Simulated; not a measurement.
Input for the program:
Input:
```yaml
crystal:
  periodic: [false, false, false]
  atoms:
    - {symbol: C, position_ang: [-0.30653300, -0.14551000, 0.00000000]}
    - {symbol: C, position_ang: [0.99669000, 0.12698100, 0.00000000]}
    - {symbol: Cl, position_ang: [-0.93808800, -1.75650600, 0.00000000]}
    - {symbol: H, position_ang: [-1.07763100, 0.61543700, 0.00000000]}
    - {symbol: H, position_ang: [1.32556300, 1.15959900, 0.00000000]}
basis:
  gaussian:
    orbitals: STO-3G
total_charge: -1
magnetization: {spin_polarized: true, initial_magnetization: 4}
correlation: {method: mp2}
```

Task: What does this run give for the total energy, SCF-reference <S^2>, MP2 correlation energy, number of basis functions?

Result: 
* **total energy**: -530.0105 Eh
* **SCF-reference <S^2>**: 6.008
* **MP2 correlation energy**: -0.0437 Eh
* **number of basis functions**: 21

The four unpaired electrons set here make this a quintet, an excited state: the chlorovinyl anion's ground state is a closed-shell singlet. A gas-phase anion may not be bound at this level; its values then depend on the basis.
